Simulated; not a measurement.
Input:

Input:
```yaml
crystal:
  periodic: [false, false, false]
  atoms:
    - {symbol: O, position_ang: [-0.00000000, -0.00000000, -0.10780207]}
    - {symbol: H, position_ang: [0.00000000, 0.00000000, 0.86241659]}
basis:
  gaussian:
    orbitals: STO-3G
total_charge: -1
magnetization: {spin_polarized: false}
correlation: {method: ccsd_t, electrons: outside_noble_gas}
```

### Question
Which total energy does the run end on?

### Answer
-74.08173 Eh (CCSD(T)/STO-3G). The basis has 6 functions.

Whether it binds its extra electron was not tested at this geometry.
